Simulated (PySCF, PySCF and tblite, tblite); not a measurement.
# C₃H₈S₂: a path driven as rotation about a bond, and NMR exchange, part 2 of 2

PySCF and tblite. Atoms count from 0.

## Step 10: Single-point energy, saddle of leg 1: BLYP/pcSseg-1

The job: settings as JSON, then the geometry in Å.

```
{"job": {"kind": "sp", "xc": "BLYP", "basis": "pcSseg-1", "pop": false}, "charge": 0, "multiplicity": 1}
C     -1.285161     0.533172     0.415892
C     -0.374553    -0.158414    -0.582907
C      0.247632    -1.430338    -0.035008
S      0.921430     0.991027    -1.182550
S      1.942853     1.380214     0.592238
H     -0.735578     0.776856     1.323634
H     -2.112138    -0.123885     0.677939
H     -1.688200     1.452034    -0.004339
H     -0.920211    -0.372188    -1.506934
H      0.912933    -1.879346    -0.769232
H     -0.533578    -2.146148     0.213155
H      0.818547    -1.214544     0.866593
H      2.806022     2.191562    -0.008481
```

The log of the run:

```text
coarse grid: 11472 points
cycle   1  E = -915.2650527353  dE =  2.767e-01  |g| = 5.133e-01  |ddm| = 3.220e+00
cycle   2  E = -915.1679521210  dE =  9.710e-02  |g| = 7.848e-01  |ddm| = 1.180e+00
cycle   3  E = -915.3341404170  dE = -1.662e-01  |g| = 1.103e-01  |ddm| = 8.170e-01
cycle   4  E = -915.3371428572  dE = -3.002e-03  |g| = 4.087e-02  |ddm| = 1.832e-01
cycle   5  E = -915.3375161987  dE = -3.733e-04  |g| = 9.201e-03  |ddm| = 3.792e-02
cycle   6  E = -915.3375363528  dE = -2.015e-05  |g| = 1.559e-03  |ddm| = 1.149e-02
cycle   7  E = -915.3375367981  dE = -4.453e-07  |g| = 7.023e-04  |ddm| = 2.596e-03
final grid: 100096 points
cycle   8  E = -915.3848666069  dE = -2.779e-05  |g| = 9.263e-03  |ddm| = 2.523e-02
cycle   9  E = -915.3848240974  dE =  4.251e-05  |g| = 1.552e-02  |ddm| = 2.100e-02
cycle  10  E = -915.3848875789  dE = -6.348e-05  |g| = 1.758e-03  |ddm| = 1.590e-02
cycle  11  E = -915.3848884511  dE = -8.722e-07  |g| = 2.914e-04  |ddm| = 2.431e-03
cycle  12  E = -915.3848884706  dE = -1.946e-08  |g| = 6.690e-05  |ddm| = 3.324e-04
cycle  13  E = -915.3848884718  dE = -1.275e-09  |g| = 1.294e-05  |ddm| = 1.049e-04
cycle  14  E = -915.3848884719  dE = -4.911e-11  |g| = 4.705e-06  |ddm| = 1.970e-05
converged SCF energy = -915.3848884719
```

It took 12 s on 1 thread of Arm Neoverse V1, shared host; peak memory 0.47 GiB.

This run: HOMO -4.48 eV, LUMO -1.53 eV; dipole 0.94 D.

## Step 11: Second level: BLYP/pcSseg-1 + D3(BJ)

The job: settings as JSON, then the geometry in Å.

```
{"job": {"smiles": "CC(C)SS", "charge": 0, "mult": 1, "motion": "rotation", "what": "dichalcogenide", "atoms": [3, 4], "drives": [{"terms": [["t", [1, 3, 4, 12], 1.0]], "by": 180, "n": 12}], "study": "path", "level": {"kind": "nmr", "xc": "BLYP", "basis": "pcSseg-1", "wide": true}, "fields": [100, 270, 700], "first": 2, "seed": 119, "kind": "pathvar"}, "charge": 0, "multiplicity": 1}
C     -1.354993     0.503345     0.426321
C     -0.404799    -0.093613    -0.594132
C      0.383248    -1.269404    -0.047976
S      0.732661     1.208588    -1.247677
S      1.782280     1.787472     0.396747
H     -0.801931     0.859886     1.294145
H     -2.067951    -0.249572     0.756581
H     -1.902599     1.339535    -0.002550
H     -0.945303    -0.383785    -1.498755
H      1.073545    -1.652223    -0.796865
H     -0.296847    -2.069035     0.238665
H      0.948860    -0.969835     0.833284
H      2.849442     0.989128     0.247489
```

The log of the run:

```text
stationary points (kcal/mol above the start)
  n  kind          group   xTB      DFT    lowest mode
  0  minimum      C1       0.00     0.00      72.1
  1  saddle       Cs       3.36     6.78    -196.5
  2  minimum      C1      -0.00     0.00      72.7

GFN2-xTB energies: T/K, barrier G, reaction G (kcal/mol), k forward, k back (1/s)
 150.00     3.16     0.00   7.89e+07   8.01e+07
 200.00     3.19     0.01   1.36e+09   1.38e+09
 250.00     3.24     0.01   7.61e+09    7.7e+09
 298.15     3.31     0.01   2.33e+10   2.36e+10
 350.00     3.39     0.01   5.54e+10   5.61e+10
 400.00     3.49     0.01   1.04e+11   1.05e+11
 500.00     3.71     0.01   2.49e+11   2.52e+11

PBE0/pcSseg-1 + D3(BJ) energies: T/K, barrier G, reaction G (kcal/mol), k forward, k back (1/s)
 150.00     6.76     0.00        442        449
 200.00     6.80     0.01   1.56e+05   1.59e+05
 250.00     6.85     0.01   5.37e+06   5.45e+06
 298.15     6.91     0.01   5.32e+07   5.39e+07
 350.00     7.00     0.01   3.11e+08   3.15e+08
 400.00     7.09     0.01   1.11e+09   1.12e+09
 500.00     7.31     0.01   6.62e+09   6.69e+09

BLYP/pcSseg-1 + D3(BJ) energies: T/K, barrier G, reaction G (kcal/mol), k forward, k back (1/s)
 150.00     6.58     0.00        807        821
 200.00     6.62     0.01   2.46e+05   2.49e+05
 250.00     6.67     0.01   7.71e+06   7.82e+06
 298.15     6.73     0.01    7.2e+07    7.3e+07
 350.00     6.82     0.01   4.03e+08   4.08e+08
 400.00     6.91     0.01   1.39e+09   1.41e+09
 500.00     7.13     0.01   7.93e+09   8.02e+09
```

Run time: 65 s. Hardware: 1 thread of Arm Neoverse V1, shared host; peak memory 0.72 GiB. This counts the runs that the step sums up.

Barriers by level (kcal/mol; entropies in cal/(mol K)). Zero-point and thermal terms come from xTB in every row. ΔG‡ leaves symmetry out; the rate counts one path; effective ΔG‡, where given, is the barrier that would give that rate by Eyring's equation alone:

```csv
level,ΔE‡,with zero-point,ΔH‡,ΔS‡,ΔG‡ (298 K),ΔE of reaction,k at 298 K (1/s),effective ΔG‡
GFN2-xTB,3.36,3.13,2.86,-1.5,3.31,0.00,2.3e+10,3.31
PBE0/pcSseg-1 + D3(BJ),6.96,6.74,6.46,-1.5,6.91,0.00,5.3e+07,6.91
BLYP/pcSseg-1 + D3(BJ),6.78,6.56,6.28,-1.5,6.73,0.00,7.2e+07,6.73
```

## Step 12: Nudged elastic band, band settings drawn wide

The job: settings as JSON, then the geometry in Å.

```
{"job": {"images": 13, "spring": 3.0, "start": "scan", "climb": true, "fmax": 0.03, "method": "GFN1-xTB", "steps": 200, "xc": "GFN1-xTB", "basis": "xTB", "kind": "neb"}, "charge": 0, "multiplicity": 1}
C     -1.354993     0.503345     0.426321
C     -0.404799    -0.093613    -0.594132
C      0.383248    -1.269404    -0.047976
S      0.732661     1.208588    -1.247677
S      1.782280     1.787472     0.396747
H     -0.801931     0.859886     1.294145
H     -2.067951    -0.249572     0.756581
H     -1.902599     1.339535    -0.002550
H     -0.945303    -0.383785    -1.498755
H      1.073545    -1.652223    -0.796865
H     -0.296847    -2.069035     0.238665
H      0.948860    -0.969835     0.833284
H      2.849442     0.989128     0.247489
```

The log of the run:

```text
image   E - E0 / eV
  0       0.0000
  1       0.0013
  2       0.0355
  3       0.0796
  4       0.1206
  5       0.1471
  6       0.1544
  7       0.1384
  8       0.1030
  9       0.0594
 10       0.0195
 11      -0.0063
 12       0.0001
```

The highest point is number 6, 3.6 kcal/mol above the first.

## Step 13: Outcome

This closing draws on all 2 parts.

| quantity | value |
| --- | --- |
| barrier (PBE0/pcSseg-1 + D3(BJ)) | ΔE‡ 7.0, ΔG‡(298 K) 6.9 kcal/mol |
| barrier (GFN2-xTB) | ΔE‡ 3.4 kcal/mol |
| rate at 298 K | 5.3e+07 s⁻¹ |
| end of the path | the start, renumbered or mirrored |
| coalescence of ¹³C C0 | 145 K at 700 MHz |

**Reading.** The barrier is 7.0 kcal/mol at the DFT level (xTB: 3.4); with thermal terms and the count of paths the DFT value gives a rate of 5.3e+07 s⁻¹ at 298 K. An error of 1.4 kcal/mol changes that rate tenfold. The ¹³C lines of C0 and its partners, 90 Hz apart at 700 MHz, merge at 145 K, so by this path alone the exchange at 298 K is fast for them; other paths were not followed. BLYP/pcSseg-1 + D3(BJ) moves the barrier from 7.0 to 6.8 kcal/mol.
